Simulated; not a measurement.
Worked example: C3H3F3 → C2F2 + CH3F

Species: C3H3F3 `FC1C(F)C1F`, singlet; C2F2 `FC#CF`, singlet; CH3F (fluoromethane) `CF`, singlet. This is a balance of energies; it says nothing on the path, which may need atoms to shift.

Shapes, held fixed at every level: PBE0-D4/def2-TZVP. Programs: an electronic-structure code. The zero-point and thermal change to 298 K, harmonic and unscaled (PBE0-D4/def2-TZVP), is -7.3 kJ/mol.

At CCSD(T)/CBS estimate; 1 Eh = 2625.50 kJ/mol:

| species | energy (Eh) |
| --- | --- |
| C3H3F3 | -415.258461 |
| C2F2 | -275.531996 |
| CH3F | -139.634611 |

Q: Work out ΔH(298 K) of the reaction at this level.

A: 
1. Products less reactants: (-275.531996) + (-139.634611) − [(-415.258461)] = 0.091854 Eh = +241.2 kJ/mol.
2. With the thermal change: +241.2 + (-7.3) = +233.9 kJ/mol.

Other levels give +221.5 (B2PLYP/def2-TZVPP) to +247.5 kJ/mol (wB97M-V/def2-TZVPP). No measured value is set beside it here. The CBS estimate extrapolates MP2 from def2-TZVPP and def2-QZVPP and adds CCSD(T) − MP2 in the triple-zeta set, cores frozen.

Cost: 18 of the runs behind this (inputs of 4 to 9 atoms) needed 0.25 s to 2.5 min of wall time each (median 3.2 s), on 2 to 4 threads of Arm Neoverse V1 (where recorded). Some hosts were shared with other jobs. The program was a development build.
